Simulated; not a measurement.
in.yaml

```yaml
crystal:
  periodic: [false, false, false]
  atoms:
    - {symbol: Al, position_ang: [0.000000, 0.000000, 0.000000]}
    - {symbol: O, position_ang: [0.000000, 0.000000, 4.839000]}
basis:
  gaussian: {orbitals: 6-31G}
magnetization: {spin_polarized: false, initial_magnetization: 3}
correlation: {method: ccsdt, electrons: valence}
accuracy: high
```

```sh
$ dft run in.yaml --threads 1 --pin off --events-out ev --progress --plain --max-ram 2393MiB
```

Question: Roughly how long does this take on 1 thread of Arm Neoverse V2, shared host, and how much host memory?

Answer: 3.8 s wall and 0.08 GiB.

```
368 factors; integrals over basis functions are off by at most 2.3e-9 eV
mean field evaluation 1: about -8611.1930 eV, gradient 1.4e1 eV
mean field evaluation 2: about -8611.1931 eV, gradient 1.4e1 eV
mean field evaluation 4: about -8615.8439 eV, gradient 6.1e0 eV
mean field evaluation 8: about -8616.0053 eV, gradient 1.2e-1 eV
mean field evaluation 16: about -8616.0036 eV, gradient 4.9e-9 eV
mean field evaluation 32: about -8616.0198 eV, gradient 6.4e-3 eV
mean field evaluation 64: about -8616.0066 eV, gradient 1.7e-4 eV
mean field evaluation 96: about -8616.0036 eV, gradient 7.0e-5 eV
mean field evaluation 128: about -8616.0066 eV, gradient 7.0e-5 eV
mean field evaluation 160: about -8616.0049 eV, gradient 2.3e-3 eV
...
cycle  89  -2.44759502 eV  change  -5.6e-10 eV  update   9.6e-9
cycle  90  -2.44759502 eV  change  -6.0e-10 eV  update   6.5e-9
cycle  91  -2.44759502 eV  change  -5.1e-10 eV  update   8.5e-9
cycle  92  -2.44759502 eV  change  -4.4e-10 eV  update   4.1e-9
cycle  93  -2.44759502 eV  change  -2.3e-10 eV  update   3.5e-9
cycle  94  -2.44759502 eV  change  -1.5e-10 eV  update   2.4e-9
cycle  95  -2.44759502 eV  change  -7.1e-11 eV  update   2.0e-9
cycle  96  -2.44759502 eV  change  -1.9e-11 eV  update   1.9e-9
cycle  97  -2.44759502 eV  change  -2.3e-12 eV  update   1.2e-9
cycle  98  -2.44759502 eV  change   7.2e-12 eV  update   1.0e-9
Total energy: -8618.46743310 eV, -316.7228363592 hartree
```
